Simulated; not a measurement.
Grey tin (α-Sn) was calculated with HSE06 (plane waves, PAW).

Settings: plane-wave cutoff 460 eV, 8×8×8 k mesh, Fermi–Dirac smearing 0.01 eV, scalar-relativistic PAW data made under PBE.

The cell has the measured lattice: a = b = c = 6.483 Å, α = β = γ = 90.00°.

**Question.** Predict the width of the whole s-p valence band.

**Answer.** 
- width of the whole s-p valence band = 11.82 eV

The run finds no gap.

Note: the run warned that the count of filled bands differs between k points; cell and atoms aren't relaxed at this level (pressure 1.6 GPa).

Spin–orbit coupling is not included; it can open a gap where bands touch, and shift volumes and moduli.

It cost roughly 5 core-minutes of CPU time.
